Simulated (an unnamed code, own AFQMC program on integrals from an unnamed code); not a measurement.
AFQMC on a folder of integrals that the unnamed code wrote.

```yaml
crystal:
  periodic: [false, false, false]
  atoms:
    - {symbol: N, position_ang: [-0.018452, 0.126116, 0.542743]}
    - {symbol: C, position_ang: [-0.018452, -0.090455, -0.741165]}
    - {symbol: H, position_ang: [-0.018452, 1.034586, 1.003707]}
    - {symbol: H, position_ang: [-0.018452, -0.659069, 1.180742]}
    - {symbol: H, position_ang: [0.513187, -1.050207, -0.894815]}
basis:
  gaussian: {orbitals: cc-pVDZ}
magnetization: {spin_polarized: true, initial_magnetization: 0}
correlation: {method: ccsd_t, electrons: outside_noble_gas, hamiltonian_folder: ham}
```

```sh
$ dft run in.yaml --threads 1 --pin off --events-out ev --progress --plain --max-ram 1382MiB
```

Options of the walk:

```
--method phaseless --trial cisd --walkers 60 --populations 1 --least-time 40 --time-step 0.005 --steps-per-block 50 --equilibration-blocks 40 --max-blocks 300 --target-error 0.00084 --factor-cut 1e-05 --start spin_pure --seed 405 --release-times 0.24,0.51,0.99,1.62,2.4 --release-step 0.03 --release-every 4 --taylor-order 6
```

Times are imaginary, in 1/Eh. The walk had a cap of 1841 s.

Log:

```
orbitals 41  electrons 6 6  factors 330 of 397
reference energy -93.97176046 Eh
CCSD correlation -0.31723736 Eh in 13 cycles, weight of the determinant in the CISD state 0.8821
energy of the start -94.288998 Eh
 block  time / (1/Eh)  mean weight  energy / Eh
     1     0.250  0.9993  -94.284532
     2     0.500  1.0013  -94.287688
     3     0.750  1.0014  -94.288798
     4     1.000  1.0003  -94.290478
     5     1.250  1.0011  -94.305521
     7     1.750  0.9989  -94.302634
     9     2.250  0.9981  -94.299229
    11     2.750  1.0003  -94.294654
    21     5.250  1.0041  -94.286858
    31     7.750  1.0014  -94.349996
    41    10.250  0.9999  -94.298028
    51    12.750  0.9990  -94.299477
    61    15.250  1.0021  -94.303466
    71    17.750  1.0040  -94.304286
    81    20.250  1.0013  -94.290255
    91    22.750  1.0011  -94.291680
   101    25.250  0.9979  -94.298321
   111    27.750  1.0005  -94.298119
   121    30.250  1.0026  -94.298296
   131    32.750  0.9968  -94.295693
   141    35.250  1.0016  -94.301382
   151    37.750  1.0016  -94.298477
   161    40.250  0.9978  -94.312739
   171    42.750  0.9996  -94.294612
   181    45.250  0.9979  -94.297765
   191    47.750  1.0034  -94.289858
   196    49.000  0.9995  -94.294594
blocks merged  error / Eh  count
     1  0.000469  160
     2  0.000582  80
     4  0.000753  40
     8  0.000818  20
    16  0.001096  10
released: time / (1/Eh)  energy / Eh  error  mean overlap
  0.24  -94.299877  0.000859  1.0180
  0.51  -94.300338  0.000730  1.0086
  0.99  -94.300049  0.000567  0.9994
  1.62  -94.301237  0.001273  0.9711
  2.40  -94.302640  0.001097  0.9216
energy -94.299899 +/- 0.000818 Eh
(rows thinned)
```

The run passed its tests (sampling time, drift between the halves within three errors, error under three times the target), which doesn't prove that it has relaxed.

Against this walk (error 22.3 meV) on the same determinant: CCSD(T) 39.2 meV higher (within the noise). The error is statistical and leaves out the bias of the constraint. None of these is a sure reference here. The released energies are still falling (meV from the phaseless value at times in 1/Eh: 1 ± 23 at 0.24, -12 ± 20 at 0.51, -4 ± 15 at 0.99, -36 ± 35 at 1.62, -75 ± 30 at 2.40), so they give no level.

Cautions: constraint bias not in the error; an unrestricted solution with more broken spin lies lower (6 meV, ⟨S²⟩ 0.11), while this determinant keeps restricted orbitals.

The walk took 4 min on 1 thread of Intel(R) Xeon(R) 6975P-C (Granite Rapids), with other jobs on the host. The log's last line is the phaseless energy.
